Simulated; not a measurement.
**Voigt–Reuss–Hill bulk modulus of hexagonal BN at several levels of theory**

No measured value is used here.

Problem. Put these levels in order of the Voigt–Reuss–Hill bulk modulus that they give for hexagonal BN, smallest first: LDA, PBEsol, r²SCAN.

Solution. PBEsol (119 GPa), r²SCAN (130 GPa), LDA (142 GPa)

These are means of two bounds that lie far apart in a layered crystal: Voigt 228, 241 and 257 GPa, Reuss 9, 20 and 27 GPa, in the same order. A single crystal under hydrostatic pressure follows the Reuss value, so it is far softer than the mean suggests.

Unless a cell is named, each level is at its own relaxed cell (LDA 8.71, PBEsol 9.57, r²SCAN 9.32 Å³/atom).

PBEsol, LDA, r²SCAN: the cell comes from a level without a dispersion term, which matters for the spacing of layers, chains or molecules. Each level is taken at its own relaxed cell. Cutoffs differ between the levels. The program's density-functional and Hartree–Fock values are scalar-relativistic unless marked +SOC, with PAW data made under PBE.
